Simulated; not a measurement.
`C/C=C\OC`, 13 atoms. Charge 0, multiplicity 1. All runs use 4 threads of an AMD EPYC 9R45 on a shared host. Correlated methods freeze the cores.

(1) Give the basis size and wall time and peak host memory of each of these runs. RKS ωB97M-V/def2-QZVPP energy; RHF-CCSD(T)/def2-TZVPP energy; RKS PBE0-D4/def2-TZVP relaxation (7 steps); RKS PBE0-D4/def2-TZVPP energy; RKS r2SCANh-D4/def2-TZVPP energy; RKS HSE06 (plane-wave form)-D4/def2-TZVPP energy; RHF-MP2/def2-QZVPP energy; RHF-CCSD(T)/def2-SVP energy; RKS PBE-QIDH (frozen core)/def2-TZVPP energy; direct RPA on PBE orbitals/def2-TZVPP energy; RKS ωB97M-V/def2-SVP energy; RKS PBE0-D4/def2-TZVP frequencies. (Best estimate.)

## Answers

(1) Computed: Other jobs shared the machine, so times are rough.

```json
{"level": "RKS PBE0-D4/def2-TZVPP", "job": "energy", "functions": "267", "wall time": "0.9 s", "peak host memory (GiB)": "0.6"}
{"level": "RKS HSE06 (plane-wave form)-D4/def2-TZVPP", "job": "energy", "functions": "267", "wall time": "1.1 s", "peak host memory (GiB)": "0.64"}
{"level": "RKS ωB97M-V/def2-SVP", "job": "energy", "functions": "110", "wall time": "1.1 s", "peak host memory (GiB)": "0.34"}
{"level": "RKS r2SCANh-D4/def2-TZVPP", "job": "energy", "functions": "267", "wall time": "1.4 s", "peak host memory (GiB)": "0.63"}
{"level": "direct RPA on PBE orbitals/def2-TZVPP", "job": "energy", "functions": "267", "wall time": "1.9 s", "peak host memory (GiB)": "0.69"}
{"level": "RKS PBE-QIDH (frozen core)/def2-TZVPP", "job": "energy", "functions": "267", "wall time": "1.9 s", "peak host memory (GiB)": "0.73"}
{"level": "RHF-CCSD(T)/def2-SVP", "job": "energy", "functions": "110", "wall time": "1.9 s", "peak host memory (GiB)": "0.62"}
{"level": "RKS ωB97M-V/def2-QZVPP", "job": "energy", "functions": "525", "wall time": "5.5 s", "peak host memory (GiB)": "2.1"}
{"level": "RKS PBE0-D4/def2-TZVP", "job": "relaxation (7 steps)", "functions": "203", "wall time": "8 s", "peak host memory (GiB)": "0.52"}
{"level": "RHF-MP2/def2-QZVPP", "job": "energy", "functions": "525", "wall time": "8 s", "peak host memory (GiB)": "3.7"}
{"level": "RHF-CCSD(T)/def2-TZVPP", "job": "energy", "functions": "267", "wall time": "50 s", "peak host memory (GiB)": "7.2"}
{"level": "RKS PBE0-D4/def2-TZVP", "job": "frequencies", "functions": "203", "wall time": "59 s", "peak host memory (GiB)": "0.54"}
```
